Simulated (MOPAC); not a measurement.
# PM6-ORG run of C4H8 (cis-2-butene)

What is the vertical ionisation energy of C4H8 (cis-2-butene) at PM6-ORG? 

The results are computed with MOPAC 23.2.5.

2 further runs of the same task are left out: 1 that didn't finish, 1 set aside as unsound or not needed.

### 1 The structure to begin with

C4H8: 12 atoms, total charge 0, spin state singlet. As SMILES, `C/C=C\C`. The shape was relaxed beforehand at PM6-ORG.

Bond lengths: C1–C2 1.492 Å, C2–C3 1.333 Å, C3–C4 1.492 Å, C1–H5 1.097 Å, C1–H6 1.097 Å, C1–H7 1.094 Å, C2–H8 1.089 Å, C3–H9 1.089 Å, C4–H10 1.097 Å, C4–H11 1.094 Å, C4–H12 1.097 Å. Some angles: C1–C2–C3 128.0°, C2–C3–C4 128.0°, C1–C2–H8 113.3°, C3–C2–H8 118.7°, C2–C1–H5 110.1°, C2–C1–H6 110.1°, C2–C1–H7 114.9°, C2–C3–H9 118.7°, C4–C3–H9 113.3°, C3–C4–H10 110.1°.

### 2 Vibrational wavenumbers at PM6-ORG

c4h8.mop

```
PM6-ORG FORCE SINGLET CHARGE=0 THERMO AUX(PRECISION=6) T=10M THREADS=1

C/C=C\C
C     -1.031894 1     1.269834 1    -0.103325 1
C     -0.683905 1     0.099609 1     0.754109 1
C      0.266519 1    -0.812891 1     0.551995 1
C      1.229671 1    -0.900511 1    -0.583955 1
H     -2.076577 1     1.201059 1    -0.429961 1
H     -0.930416 1     2.200362 1     0.468221 1
H     -0.421221 1     1.379262 1    -1.004698 1
H     -1.307100 1     0.017799 1     1.643298 1
H      0.389637 1    -1.610986 1     1.282488 1
H      1.115302 1    -1.859791 1    -1.102972 1
H      1.126718 1    -0.114411 1    -1.338115 1
H      2.259645 1    -0.853958 1    -0.209998 1
```

Run with:

```sh
$ mopac c4h8.mop
```

c4h8.out:

```text
MOPAC v23.2.5
PM6-ORG CALCULATION RESULTS
[...]
           Empirical Formula: C4 H8  =    12 atoms
      MOLECULAR POINT GROUP   :   C2v
[...]
 DIPOLE           X         Y         Z       TOTAL
 POINT-CHG.    -0.150     0.118     0.000     0.191
 HYBRID        -0.067     0.052    -0.000     0.085
 SUM           -0.217     0.170     0.000     0.276
          GRADIENT NORM =   0.08608
[...]
         ENERGY IS NOT MEANINGFULL. ZERO POINT ENERGY PRINTED
[...]
 FREQUENCY           -36.78         C  1 -- H  5         +16.5% (-99.9%)      2.2%
[...]
 FREQUENCY            52.82         C  4 -- H 12         +15.9% (626.9%)      2.0%
[...]
 FREQUENCY          2848.41         C  4 -- H 11         +33.3% ( 58.3%)     99.5%
[...]
 FREQUENCY          2855.73         C  1 -- H  7         +34.3% ( 59.0%)     99.3%
[...]
 FREQUENCY          2913.12         C  3 -- H  9         +48.7% ( 70.6%)    100.0%
[...]
 FREQUENCY          2931.70         C  2 -- H  8         +48.1% ( 70.1%)     99.9%
[...]
   TEMP. (K)   PARTITION FUNCTION   H.O.F.    ENTHALPY  HEAT CAPACITY ENTROPY
                                   KCAL/MOL   CAL/MOLE    CAL/K/MOL  CAL/K/MOL
 298.00  VIB.     0.4797D+02                  1921.9337    13.2469    14.1409
         ROT.     0.2346D+05                   888.2803     2.9808    22.9781
         INT.     0.1125D+07                  2810.2140    16.2277    37.1190
         TRA.     0.4063D+27                  1480.4672     4.9680    37.9931
         TOT.                       -3.600    4290.6811    21.1957    75.1121
 200.00  VIB.     0.1636D+02                   899.0535     7.8975    10.0495
         ROT.     0.1290D+05                   596.1613     2.9808    21.7894
[...]
           FORCE CONSTANT IN CARTESIAN COORDINATES (Millidynes/A)
    ATOM   CHEMICAL       X               Y               Z
   NUMBER   SYMBOL  FORCE CONSTANT  FORCE CONSTANT  FORCE CONSTANT
      1       C        8.267125        7.588774        7.168263
      2       C       11.108656       12.208258        2.275759
      3       C       10.481063       12.835851        2.275759
      4       C        7.710213        8.145686        7.168263
      5       H        1.151554        1.256712        2.783660
      6       H        1.151084        1.258686        2.782156
      7       H        1.541760        3.542603        0.384786
      8       H        1.420647        4.131493        0.370946
      9       H        4.629558        0.922582        0.370945
     10       H        0.929820        1.479975        2.782131
[...]
 * JOB ENDED NORMALLY *
[...]
```

It took 0.12 s on 1 thread of Arm Neoverse N1, shared host.

### 3 The doublet cation: the energy at PM6-ORG

run.mop

```
PM6-ORG UHF 1SCF CHARGE=1 DISP AUX(PRECISION=6) THREADS=1
C4H8 charge 1

C -1.031894 1 1.269834 1 -0.103325 1
C -0.683905 1 0.099609 1 0.754109 1
C 0.266519 1 -0.812891 1 0.551995 1
C 1.229671 1 -0.900511 1 -0.583955 1
H -2.076577 1 1.201059 1 -0.429961 1
H -0.930416 1 2.200362 1 0.468221 1
H -0.421221 1 1.379262 1 -1.004698 1
H -1.307100 1 0.017799 1 1.643298 1
H 0.389637 1 -1.610986 1 1.282488 1
H 1.115302 1 -1.859791 1 -1.102972 1
H 1.126718 1 -0.114411 1 -1.338115 1
H 2.259645 1 -0.853958 1 -0.209998 1
```

Run with:

```sh
$ mopac run.mop
```

run.out (excerpt; [...] marks lines left out):

```text
MOPAC v23.2.5
PM6-ORG CALCULATION RESULTS
[...]
           Empirical Formula: C4 H8  =    12 atoms
      MOLECULAR POINT GROUP   :   C2v
[...]
     SCF FIELD WAS ACHIEVED
[...]
                              SUM =        210.91121 KCAL/MOL = FINAL HEAT OF FORMATION
          TOTAL ENERGY            =       -588.33608 EV
          ELECTRONIC ENERGY       =      -2204.73683 EV
          CORE-CORE REPULSION     =       1616.40075 EV
          COSMO AREA              =        109.58 SQUARE ANGSTROMS
          COSMO VOLUME            =         93.68 CUBIC ANGSTROMS
          IONIZATION POTENTIAL    =         17.274991 EV
          ALPHA SOMO LUMO (EV)    =        -17.275 -6.330
          BETA  SOMO LUMO (EV)    =        -18.626 -8.910
          NO. OF ALPHA ELECTRONS  =         12
          NO. OF BETA  ELECTRONS  =         11
          MOLECULAR WEIGHT        =         56.1072         POINT GROUP:  C2v
[...]
                             CARTESIAN COORDINATES
   1    C       -1.031894000     1.269834000    -0.103325000
[...]
              NET ATOMIC CHARGES AND DIPOLE CONTRIBUTIONS
  ATOM NO.   TYPE          CHARGE      No. of ELECS.   s-Pop       p-Pop
    1          C          -0.202431        4.2024     0.98596     3.21647
    2          C           0.206730        3.7933     1.09610     2.69717
    3          C           0.206752        3.7932     1.09610     2.69715
    4          C          -0.202473        4.2025     0.98595     3.21652
    5          H           0.141618        0.8584     0.85838
    6          H           0.141550        0.8585     0.85845
    7          H           0.104977        0.8950     0.89502
    8          H           0.107553        0.8924     0.89245
    9          H           0.107575        0.8924     0.89243
   10          H           0.141436        0.8586     0.85856
   11          H           0.104989        0.8950     0.89501
   12          H           0.141726        0.8583     0.85827
 DIPOLE           X         Y         Z       TOTAL
 POINT-CHG.    -0.262    -0.462     0.853     1.004
 HYBRID        -0.044    -0.077     0.142     0.168
 SUM           -0.306    -0.539     0.995     1.172
[...]
                    (S**2)  =    0.753230
[...]
 * JOB ENDED NORMALLY *
[...]
```

Wall time 0.04 s (1 thread of Arm Neoverse N1, shared host).

### 4 Results

Level: PM6-ORG.

```
                                          quantity                 value
                 run 2, PM6-ORG: heat of formation         -3.6 kcal/mol
        run 2, PM6-ORG: lowest harmonic wavenumber  37i cm⁻¹ (imaginary)
       run 2, PM6-ORG: highest harmonic wavenumber             2932 cm⁻¹
                      doublet cation: total energy          -21.62095 Eh
        doublet cation: HOMO energy (over α and β)             -17.27 eV
        doublet cation: LUMO energy (over α and β)              -8.91 eV
                 doublet cation: dispersion energy         -76.99 kJ/mol
                 doublet cation: heat of formation        210.9 kcal/mol
                              doublet cation: ⟨S²⟩                 0.753
vertical ionisation energy (to the doublet cation)              9.302 eV
```

**Reading.** Removing an electron at fixed nuclei costs 9.30 eV (898 kJ/mol). 1 mode is imaginary (lowest 37i cm⁻¹); so small a value may be numerical noise or a very soft motion.
